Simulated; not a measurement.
Worked example: C3H9N + CHF3O → C2H7NO + C2H3F3

Species: C3H9N (propylamine) `CCCN`, singlet; CHF3O `OC(F)(F)F`, singlet; C2H7NO (ethanolamine) `NCCO`, singlet; C2H3F3 (1,1,1-trifluoroethane) `CC(F)(F)F`, singlet. The partners trade CH3 for OH; both sit on C, so the bond types are kept.

Shapes, held fixed at every level: PBE0-D4/def2-TZVP. Flexible molecules stand in one conformer, not always the lowest. Programs: an electronic-structure code. Electronic energies: no zero-point or thermal term.

At CCSD(T)/CBS estimate; 1 Eh = 2625.50 kJ/mol:

```
species  energy (Eh)
  C3H9N  -174.277120
  CHF3O  -413.214085
 C2H7NO  -210.180959
 C2H3F3  -377.301889
```

Task: Work out ΔE of the reaction at this level.

Result: 
1. Products less reactants: (-210.180959) + (-377.301889) − [(-174.277120) + (-413.214085)] = 0.008357 Eh = +21.9 kJ/mol.

Other levels give +22.4 (B2PLYP/def2-TZVPP) to +28.3 kJ/mol (MP2/def2-TZVPP). No measured value is set beside it here. The CBS estimate extrapolates MP2 from def2-TZVPP and def2-QZVPP and adds CCSD(T) − MP2 in the triple-zeta set, cores frozen.

Timing: 20 of the runs behind this (inputs of 6 to 13 atoms) took 2.6 s to 4.9 min of wall time each (median 13 s), on 1 to 4 threads of Arm Neoverse V2 or Intel Xeon Platinum 8375C (Ice Lake), where recorded, plus one NVIDIA H100 GPU for one of the runs. Some hosts and some GPUs were shared with other jobs. The program was a development build.
